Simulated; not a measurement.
Mulliken charges of C3H3F3, SMILES `F[C@H]1[C@@H](F)[C@H]1F` from PBE/def2-TZVPP (PBE0-D4/def2-TZVP geometry).

```
atom   x (Å)   y (Å)   z (Å)  charge (e)
  F1  -1.303  -1.372  -0.175      -0.161
  C2  -0.548  -0.336  -0.592       0.100
  C3   0.829  -0.218   0.001       0.100
  F4   1.188  -1.158   0.898      -0.161
  C5  -0.253   0.739   0.417       0.100
  F6  -0.770   0.574   1.651      -0.161
  H7  -0.717  -0.076  -1.631       0.061
  H8   1.657   0.127  -0.609       0.061
  H9  -0.210   1.778   0.109       0.061
```

Question: By hand: the dipole of these point charges (1 e Å = 4.8032 D).

Answer: Σ q r = (0.190, 0.445, -0.530) e Å, of length 0.718 e Å = 3.45 D.

Question: How does the dipole of the full density compare? (Estimate.)

Answer: The calculation gave: (0.186, 0.435, -0.518) e Å, 3.37 D; the point charges give 1.02 times that, at 0° from its direction.

Point charges leave out the atoms' own dipoles, such as those of lone pairs, and Mulliken's split depends on the basis, so the close match here is no proof of good charges.

Wall-clock times of runs on this molecule (9 atoms): PBE0-D4/def2-TZVPP single point, 1.9 s; PBE0-D4/def2-TZVP relaxation, 15 s. They ran on 4 threads of Intel Xeon Platinum 8488C. The hosts were shared, so the times are rough. The program was a development build.
